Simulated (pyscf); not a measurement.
PySCF, gas phase, ωB97X-D3(BJ)/def2-SVP geometries.

Problem. PBE/def2-TZVP puts the barrier of H₃Si–SiH(SiH₃)–SiH₃ (SMILES [SiH3][SiH]([SiH3])[SiH3]) + •H₂Si–SiH₃ (SMILES [SiH2][SiH3]) -> H₃Si–Si•(SiH₃)–SiH₃ (SMILES [SiH3][Si]([SiH3])[SiH3]) + H₃Si–SiH₃ (SMILES [SiH3][SiH3]) (hydrogen abstraction; doublet surface; H–Si broken, H–Si formed) at 1.3 kcal/mol and the reaction energy at -5.4 kcal/mol, from the separated reactants. What do B3LYP-D3(BJ)/def2-TZVP, M06-2X/def2-TZVP, ωB97M-D3(BJ)/def2-TZVP give on the same structures?

Solution. B3LYP-D3(BJ): ΔE‡ = 0.2 kcal/mol, ΔE = -5.6 kcal/mol; M06-2X: ΔE‡ = 4.3 kcal/mol, ΔE = -5.0 kcal/mol; ωB97M-D3(BJ): ΔE‡ = 4.1 kcal/mol, ΔE = -5.5 kcal/mol. PBE's barrier lies among them. Its reaction energy lies within about 0.4 kcal/mol of all three. On the product side the descent ends in a complex, 6.1 kcal/mol under the separated species and 15.2 kcal/mol under the saddle at ωB97X-D3(BJ)/def2-TZVP. This is the saddle that the search found; another between the same sides may lie lower. The angle at the transferred H is 152°.
